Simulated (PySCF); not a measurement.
C2H5O2, charge +1, singlet, at the geometry of the source list. Base run: PBE/STO-3G (PySCF).

Input for PySCF:
```python
from pyscf import gto, scf, dft

mol = gto.M(
    atom='''
C    -0.07943100    0.61048000   -0.06917100
O     0.08695300    1.81600400   -0.06917100
O    -1.31588000    0.04088400   -0.06917100
H    -1.94707700    0.78950200   -0.06917100
C     0.99434500   -0.43682800   -0.06917100
H     1.96875800    0.04778500   -0.06917100
H     0.88923000   -1.07243300    0.81257600
H     0.88923000   -1.07243300   -0.95091800
H    -1.48613000   -0.72296300    0.55336600
''',
    basis='sto-3g',
    charge=1,
    verbose=4,
)

mf = dft.RKS(mol)
mf.xc = 'pbe'
mf.kernel()
```

Variants of this job, named by their change:

```csv
change,ΔE vs base (µEh),SCF cycles,outcome
base,0.0,10,converged
level_shift = 0.5 (with mf.max_cycle = 100),0.0,24,converged
diis = off (with mf.max_cycle = 100),-,100,not converged
diis = off; damp = 0.3 (with mf.diis_start_cycle = 200; with mf.max_cycle = 150),-,150,not converged
solver = newton,0.0,-,converged
init_guess = sap,0.0,12,converged
diis_space = 2,0.0,39,converged
init_guess = vsap,0.0,11,converged
diis = off; damp = 0.6 (with mf.diis_start_cycle = 200; with mf.max_cycle = 150),0.0,35,converged
diis_space = 20,0.0,10,converged
conv_tol = 1e-4,32.2,7,converged
damp = 0.5; diis_start_cycle = 5,0.0,16,converged
init_guess = huckel,0.0,13,converged
```
